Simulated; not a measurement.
**How the smallest direct gap on the k points sampled of HgI2 (Cmc2₁, No. 36) moves with the method**

No measured value is used here.

```csv
level (code),value (eV)
dielectric-dependent PBEsol hybrid,3.07
HSE06,3.01
PBE0,3.67
r²SCAN0,?
```

Q: What belongs in the gaps?

A: 
- r²SCAN0, value (eV): 3.92

At these levels the smallest gap is indirect and lower: dielectric-dependent PBEsol hybrid 2.85, HSE06 2.73, PBE0 3.43, r²SCAN0 3.60 eV. Computed values are for a static lattice. Spin–orbit coupling is included only where a level's name says +SOC; with heavier elements it mostly lowers gaps and can invert bands.  Dielectric-dependent PBEsol hybrid, HSE06, PBE0, r²SCAN0: the cell comes from a level without a dispersion term, which matters for the spacing of layers, chains or molecules. Values are at the PBEsol cell. Cutoffs differ between the levels. The program's density-functional and Hartree–Fock values are scalar-relativistic unless marked +SOC, with PAW data made under PBE.
